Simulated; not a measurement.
Harmonic frequencies (cm⁻¹) at PBE0-D4/def2-TZVP from the program: 94, 320, 374, 641, 778, 869, 962, 968, 1051, 1075, 1102, 1167, 1210, 1265, 1277, 1305, 1366, 1473, 1522, 3068, 3109, 3124, 3127, 3181.

Task: Which molecule is it?
A. `ClC1CCO1`
B. `C/C(Cl)=C\O`
C. `ClCC1CO1`
D. `C/C(O)=C/Cl`

Result: A.

Wall-clock times of runs on species here: PBE0-D4/def2-TZVP vibrational analysis (4 runs), 79 s to 2 min each. They ran on 4 threads of various Arm Neoverse and Intel Xeon processors. Shared hosts; development build.
